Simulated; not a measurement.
Born–Oppenheimer molecular dynamics of BFH₃N (6 atoms, charge 0, multiplicity 1). It starts from a relaxed structure.

Computed with RKS B3LYP/6-31G*.

```json
{
 "ensemble": "NVE (velocity Verlet)",
 "time step": "0.5 fs",
 "steps asked": "300",
 "starting velocities drawn for": "3000 K",
 "masses": "H 10 u",
 "seed": "594874"
}
```

Frames 5 fs apart, positions in Å.

Velocities at 85 fs (Å/ps):

```
B 3.08 7.96 3.16
F -5.73 -3.67 2.64
H 12.47 4.09 -12.47
N -0.02 2.97 8.40
H -1.27 0.96 -9.29
H -3.61 -10.84 1.55
```

```xyz
6
Properties=species:S:1:pos:R:3 time_fs=85 energy_less_start_eV=1.113 T=853
B -0.119 0.129 -0.031
F 0.008 -0.503 1.172
H 0.980 0.298 -0.548
N -1.434 0.317 -0.676
H -1.951 -0.510 -0.481
H -1.344 0.169 -1.558
6
Properties=species:S:1:pos:R:3 time_fs=90 energy_less_start_eV=0.931 T=1201
B -0.100 0.156 -0.015
F -0.024 -0.516 1.180
H 1.028 0.324 -0.606
N -1.420 0.330 -0.596
H -1.973 -0.512 -0.507
H -1.350 0.123 -1.617
6
Properties=species:S:1:pos:R:3 time_fs=95 energy_less_start_eV=1.241 T=606
B -0.067 0.149 0.002
F -0.056 -0.516 1.176
H 1.037 0.359 -0.646
N -1.388 0.319 -0.541
H -2.012 -0.517 -0.487
H -1.341 0.116 -1.686
6
Properties=species:S:1:pos:R:3 time_fs=100 energy_less_start_eV=0.793 T=1471
B -0.026 0.114 0.005
F -0.080 -0.508 1.171
H 1.007 0.396 -0.657
N -1.356 0.270 -0.574
H -2.045 -0.503 -0.424
H -1.320 0.157 -1.685
6
Properties=species:S:1:pos:R:3 time_fs=105 energy_less_start_eV=0.369 T=2288
B -0.014 0.068 -0.026
F -0.091 -0.499 1.175
H 0.954 0.432 -0.641
N -1.320 0.190 -0.671
H -2.062 -0.465 -0.336
H -1.294 0.226 -1.628
6
Properties=species:S:1:pos:R:3 time_fs=110 energy_less_start_eV=0.275 T=2470
B -0.054 0.020 -0.080
F -0.089 -0.489 1.185
H 0.903 0.466 -0.609
N -1.271 0.085 -0.719
H -2.060 -0.405 -0.254
H -1.274 0.311 -1.635
6
Properties=species:S:1:pos:R:3 time_fs=115 energy_less_start_eV=0.533 T=1974
B -0.092 -0.030 -0.104
F -0.079 -0.476 1.189
H 0.864 0.498 -0.573
N -1.238 -0.040 -0.717
H -2.048 -0.328 -0.194
H -1.270 0.407 -1.716
6
Properties=species:S:1:pos:R:3 time_fs=120 energy_less_start_eV=0.587 T=1868
B -0.061 -0.071 -0.066
F -0.064 -0.463 1.189
H 0.836 0.525 -0.538
N -1.252 -0.148 -0.784
H -2.049 -0.248 -0.150
H -1.285 0.473 -1.742
6
Properties=species:S:1:pos:R:3 time_fs=125 energy_less_start_eV=0.753 T=1548
B -0.030 -0.090 -0.042
F -0.044 -0.458 1.202
H 0.828 0.547 -0.505
N -1.271 -0.226 -0.894
H -2.055 -0.167 -0.135
H -1.312 0.488 -1.688
6
Properties=species:S:1:pos:R:3 time_fs=130 energy_less_start_eV=0.821 T=1417
B -0.054 -0.090 -0.078
F -0.025 -0.460 1.229
H 0.846 0.568 -0.476
N -1.279 -0.284 -0.959
H -2.039 -0.089 -0.177
H -1.347 0.475 -1.595
6
Properties=species:S:1:pos:R:3 time_fs=135 energy_less_start_eV=0.925 T=1214
B -0.112 -0.084 -0.130
F -0.009 -0.464 1.241
H 0.874 0.584 -0.451
N -1.281 -0.333 -0.939
H -1.998 -0.033 -0.270
H -1.382 0.473 -1.522
6
Properties=species:S:1:pos:R:3 time_fs=140 energy_less_start_eV=1.322 T=449
B -0.139 -0.075 -0.135
F -0.003 -0.464 1.219
H 0.887 0.584 -0.431
N -1.277 -0.363 -0.884
H -1.977 -0.005 -0.353
H -1.404 0.477 -1.488
```

Of the whole run (150 fs, mean temperature of the second half 1448 K): The conserved energy stayed within 0.54 meV per atom of its start (net change 0.4 meV per atom), so the integration is sound. Over the second half the temperature averaged 0.48 of the 3000 K drawn at the start: a run that starts near a minimum puts about half its kinetic energy into the potential. A run of 0.15 ps of so small a system gives no equilibrium averages.

Time of the run: 5.1 min on 1 thread of Arm Neoverse V1, on a shared host, peak memory 0.078 GiB.
